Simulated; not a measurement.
**Volume per atom (Å³) in related cells**

A. TiSi2 (Cmcm)
B. TiSi2 (Fddd)

Plane-wave PAW calculations with the program, its default PAW set. Each column's cells are at rest at that level. No structure search was made; lower ones may exist.

```
cell    PBE  r2SCAN (own geometry)
----  -----  ---------------------
A     14.35                  14.16
B     14.18                  13.97
```

With PBE the value of A exceeds that of B by 0.17 Å³. With r2SCAN (own geometry) the value of A exceeds that of B by 0.19 Å³.
